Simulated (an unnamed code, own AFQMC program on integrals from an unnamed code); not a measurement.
# Where AFQMC and coupled cluster stand for CH₄AlFS⁺, doublet

```xyz
8

C    -0.1457    1.3582   -0.1836
Al    0.3244   -0.4962    0.1050
F     1.9003   -0.9409    0.4312
S    -1.1144   -2.1322    0.0294
H    -1.2287    1.4959   -0.3256
H     0.1704    1.9792    0.6703
H     0.3675    1.7537   -1.0755
H    -0.1816   -3.0748    0.2931
```

Basis def2-TZVP. Only valence electrons are correlated. AFQMC by an in-house program on the Cholesky factors that the unnamed code writes for its CCSD(T) run. The CISD trial takes its coefficients from CCSD amplitudes. Released means that phaseless walkers are propagated on without the constraint, phases kept. Error bars are statistical, one sigma.

Determinant: UHF, the one that the program's search chose, which needn't be the lowest solution. The geometry is a PBE0/def2-SVP stationary point of this or a neighbouring charge and spin state.

No full CI on the walks' own integrals is used here. The released AFQMC energy serves as the reference, which it does only where one determinant dominates, the energy is flat over the last release times and near the phaseless one (40 meV or 2 meV an electron, half that with transition metals). On small molecules, where full CI could be run and the noise was under 10 meV, such values lay within 10 meV of it in 19 cases of 20, a flattering rate, since the rule was set on those same cases; what remains of the bias isn't in the error bar.

Cautions: the released value is read at 0.63 1/Eh with a noise of 15 meV, more than in the cases checked, later times being too noisy (meV from the phaseless value at times in 1/Eh: 6 ± 24 at 0.21, 16 ± 22 at 0.42, 22 ± 15 at 0.63, 2 ± 35 at 0.90).

- T1 diagnostic: 0.0132
- weight of the determinant in the CISD state: 0.807
- ⟨S²⟩ of the determinant: 0.764
- size of the correlated space: 23 electrons in 148 orbitals

| level | correlation energy (eV) |
| --- | --- |
| MP2 | -17.0634 |
| CCSD | -18.2219 |
| CCSD(T) | -18.8430 |

(1) Estimate where phaseless AFQMC with a CISD trial lies against CCSD(T) on the same integrals.

(1) 6.4 ± 1.6 kJ/mol below CCSD(T).

Reference: AFQMC with the constraint released, correlation energy -18.887 ± 0.015 eV.

```csv
level,E − E(reference) (kJ/mol),share of correlation (%)
CCSD(T),4.2 ± 1.4,99.77
ph-AFQMC/CISD,-2.1 ± 2.1,100.12
```

Released energies are given only where the last usable release times agree within the noise; a slower fall can still hide under it.

Wall-clock times with 8 atoms in the input: CCSD(T)/def2-TZVP in the unnamed code, 7 s on one NVIDIA H100 GPU, with one thread of AMD EPYC 7R13 (Zen 3). Each time covers all that its run computed. The hosts and some GPUs were shared, so the times are rough. The unnamed code was a development build.
